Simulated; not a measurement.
Frontier orbitals of `C/C(O)=C/Cl`.

The species carries charge 0 and has multiplicity 1. The geometry is a stationary point of PBE0-D4/def2-TZVP. It is one conformer, not always the lowest. Basis def2-TZVPP.

Orbital energies of one run (eV). Highest occupied ones, from the top: -7.62, -10.45, -11.32, -12.26, -12.39, -12.77, -13.15, -14.34, -15.00, -16.47, -18.71, -21.50, -24.38, -26.88. Empty: 1.73, 1.83, 2.31, 2.92, 3.12, 4.10.

Problem. Which functional gave them?
A. B97M-V
B. revPBE
C. BHLYP
D. r2SCANh

Solution. C. HOMO energies: BHLYP -7.62, revPBE -5.28, r2SCANh -6.01, B97M-V -5.61 eV.

Wall-clock time of a run on this molecule: PBE0-D4/def2-TZVP vibrational analysis, 89 s. It ran on 4 threads of Intel Xeon 6975P-C. Shared host; development build.
